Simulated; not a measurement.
## Interaction energy ladder

The pair of H₃O⁺ (SMILES [OH3+], atoms 1–4) and CS₂ (SMILES S=C=S, atoms 5–7), both closed shells, in one local arrangement (a lower one may exist), relaxed at PBE0-D4/def2-TZVP:

| atom | x (Å) | y (Å) | z (Å) |
| --- | --- | --- | --- |
| O1 | 0.0245 | 0.4399 | -1.4008 |
| H2 | -0.4473 | -0.0550 | -2.0917 |
| H3 | 0.7980 | 0.8962 | -1.7730 |
| H4 | 0.2657 | -0.1681 | -0.5286 |
| S5 | 0.6691 | -1.1839 | 0.9284 |
| C6 | -0.2323 | -0.3461 | 1.9296 |
| S7 | -1.0777 | 0.4169 | 2.9362 |

Program: an electronic-structure code. Basis: def2-TZVPPD, with def2-QZVPPD for the basis limit. Cores are frozen in the correlated methods. B3LYP uses VWN-RPA correlation. Extrapolation: Hartree–Fock as exp(−7.88 √X), correlation as X^−2.97. Interaction energies count from these two fragments, frozen as in the pair, with the counterpoise correction; negative means bound.

What is the interaction energy by CCSD(T) at an estimated basis limit (MP2 extrapolated from triple and quadruple zeta, plus CCSD(T) − MP2 in triple zeta)? (Judge from chemistry; the value comes from the calculation.)

The calculation gives: -23.94 kcal/mol. Hartree–Fock alone gives -19.03 kcal/mol at the basis limit. It counts from the two fragments frozen as in the pair.

The same quantity by other methods in triple zeta, and each one's difference from that estimate:
```tsv
method	E_int (kcal/mol)	difference
PBE-D4	-27.45	-3.52
revPBE-D4	-26.81	-2.87
BLYP-D4	-26.37	-2.43
r2SCAN-D4	-26.17	-2.24
B97M-V	-24.56	-0.63
PBE0-D4	-26.44	-2.50
B3LYP-D4	-25.83	-1.89
HSE06-D4	-26.43	-2.49
wB97X-V	-24.88	-0.94
wB97M-V	-24.67	-0.73
B2PLYP	-23.92	0.02
HF	-18.87	5.06
MP2	-23.48	0.46
CCSD	-22.61	1.32
CCSD(T)	-23.06	0.87
```
Differences are method less estimate.

Which atoms make the shortest contact between the fragments?

H4 and S5, 1.82 Å apart.

Energy to bend the free fragments (PBE0-D4 minima) into their shapes in the pair, CCSD(T)/def2-TZVPPD: H₃O⁺ 5.49 kcal/mol; CS₂ 1.15 kcal/mol. This must be added to the interaction energy to get the binding energy from relaxed fragments.

Basis-set superposition shift (counterpoise-corrected less uncorrected): CCSD(T) 1.03; MP2 1.06; HF 0.08; PBE0-D4 0.09; wB97M-V 0.09 kcal/mol.

No T1 diagnostic of these runs exceeds 0.021.

For scale, one of the runs: CCSD(T)/def2-TZVPPD, 230 basis functions, launched by `dft run in.yaml --threads 4 --pin off --events-out ev --progress --plain --max-ram 9574MiB`. Hardware: 4 CPU threads of an Arm Neoverse V1, shared host. Wall time 63 s; peak host memory 3.8 GiB.
